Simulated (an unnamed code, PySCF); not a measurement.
Cohesive energy (eV/atom) of 44 elemental solids other than molecular ones, computed with PBE (unnamed code, PySCF; the runs differ in potentials, basis or settings) and with LDA in the unnamed code (PAW). The set holds measured phases with no doubt noted on the run or the magnetic state but for the caveats below. 61 more of the class have both values but aren't in it, for one of these reasons: built or high-temperature cells, doubts on the run or the magnetic state, unlike cells, values of zero, layered or molecular crystals. Solids without a value at one level (not run, failed, or a magnetic order lost), or held back for tests, aren't counted.

Every twentieth of the way through the set, in order of the shift (worked out from unrounded values):

```json
[
 {"solid": "bcc K", "PBE": "0.87", "LDA": "1.02", "shift (eV/atom)": "+0.15"},
 {"solid": "bcc Cs", "PBE": "0.71", "LDA": "0.87", "shift (eV/atom)": "+0.16"},
 {"solid": "bcc Li", "PBE": "1.61", "LDA": "1.80", "shift (eV/atom)": "+0.20"},
 {"solid": "fcc Sr", "PBE": "1.61", "LDA": "1.89", "shift (eV/atom)": "+0.27"},
 {"solid": "hcp Be", "PBE": "3.73", "LDA": "4.23", "shift (eV/atom)": "+0.50"},
 {"solid": "hcp Y", "PBE": "4.19", "LDA": "4.92", "shift (eV/atom)": "+0.73"},
 {"solid": "hcp Sc", "PBE": "4.12", "LDA": "4.89", "shift (eV/atom)": "+0.77"},
 {"solid": "hcp Cd", "PBE": "0.75", "LDA": "1.52", "shift (eV/atom)": "+0.78"},
 {"solid": "hcp Lu", "PBE": "4.17", "LDA": "4.96", "shift (eV/atom)": "+0.78"},
 {"solid": "diamond-structure Si", "PBE": "4.49", "LDA": "5.29", "shift (eV/atom)": "+0.80"},
 {"solid": "white tin (β-Sn)", "PBE": "3.13", "LDA": "3.97", "shift (eV/atom)": "+0.84"},
 {"solid": "fcc Cu", "PBE": "3.52", "LDA": "4.56", "shift (eV/atom)": "+1.04"},
 {"solid": "hcp Hf", "PBE": "6.41", "LDA": "7.53", "shift (eV/atom)": "+1.12"},
 {"solid": "hcp Zr", "PBE": "6.20", "LDA": "7.41", "shift (eV/atom)": "+1.21"},
 {"solid": "fcc Au", "PBE": "3.05", "LDA": "4.33", "shift (eV/atom)": "+1.28"},
 {"solid": "fcc Pd", "PBE": "3.71", "LDA": "5.06", "shift (eV/atom)": "+1.35"},
 {"solid": "bcc Fe", "PBE": "4.91", "LDA": "6.45", "shift (eV/atom)": "+1.53"},
 {"solid": "bcc Mo", "PBE": "6.31", "LDA": "8.10", "shift (eV/atom)": "+1.79"},
 {"solid": "fcc Rh", "PBE": "5.73", "LDA": "7.60", "shift (eV/atom)": "+1.87"},
 {"solid": "hcp Os", "PBE": "8.41", "LDA": "10.31", "shift (eV/atom)": "+1.90"},
 {"solid": "hcp Ru", "PBE": "6.76", "LDA": "8.78", "shift (eV/atom)": "+2.03"}
]
```

The shift from PBE to LDA has a median of +0.83 eV/atom, and eight in ten lie between +0.22 eV/atom and +1.85 eV/atom; LDA is the larger in 44 of 44. Each level is at its own cell, so the shift holds the change of volume too.

The unnamed code's runs of these crystals have no spin polarisation, but for bcc Fe, hcp Co, fcc Ni.

Density-functional runs with spin start from parallel moments for bcc Fe, parallel moments for hcp Co, parallel moments for fcc Ni.

Spin–orbit coupling is left out, also for the solids with elements from indium on (bcc Ta, body-centred tetragonal In, hcp Os, bcc Ba, white tin (β-Sn), grey tin (α-Sn), bcc W, hcp Tl, fcc Ir, hcp Re and 5 more); its size isn't shown.

Free atoms are spin-polarised, in the lowest state found; at levels without +SOC their spin–orbit coupling is left out. The solid named is at each level's own relaxed cell; a reference phase can be a single point on another level's cell. Caveats: the cell is over a tenth larger than the published one (another phase or state, or a fault of the published cell, is possible) (PBE: hcp Tl). The unnamed code's density-functional and Hartree–Fock values are scalar-relativistic unless marked +SOC, with PAW data made under PBE.
